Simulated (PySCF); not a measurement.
tert-butylamine, C₄H₁₁N.
SMILES: `CC(C)(C)N`

Torsions of this conformer, `[CH3:1][C:2]([CH3:3])([CH3:4])[NH2:5]`: H–N5–C2–C1 -59°, H–N5–C2–C1 60°.

The closed-shell ground state was solved at several levels (PySCF, density fitting, gas phase, non-relativistic). Geometry: GFN2-xTB; no solvent, vibrations or thermal averaging.

| level | basis functions | HOMO (eV) | LUMO (eV) | gap (eV) | dipole (D) |
| --- | --- | --- | --- | --- | --- |
| B3LYP/pcJ-1 | 245 | -6.42 | 0.92 | 7.34 | 1.18 |
| PBE0/def2-SVPD | 188 | -6.82 | 0.57 | 7.39 | 1.17 |

Problem. Estimate the row for PBE0/pcSseg-1, a basis of 140 functions; the other rows only guide the guess.

Solution. HOMO -6.69 eV, LUMO 1.21 eV, gap 7.90 eV, dipole 1.20 D.

Problem. Over all these levels, which gives the widest orbital gap and which the narrowest?

Solution. PBE0/pcSseg-1 (global hybrid, 25 % exact exchange) has the widest, 7.90 eV, and B3LYP/pcJ-1 (global hybrid, 20 % exact exchange) the narrowest, 7.34 eV. Functional and basis both differ between the two, so the spread mixes both effects.

Problem. How far do the dipole and the HOMO energy spread over the levels?

Solution. The dipole runs from 1.17 to 1.20 D (mean 1.18 D) and the HOMO from -6.82 to -6.42 eV.

Wall-clock times with 16 atoms in the input: PBE0/pcSseg-1 NMR shielding, 14 s; TDDFT PBE0/def2-SVPD, 26 s; B3LYP/pcJ-1 indirect spin-spin coupling, 42 s. They ran on one thread (processor not recorded). This isn't a like-for-like benchmark.
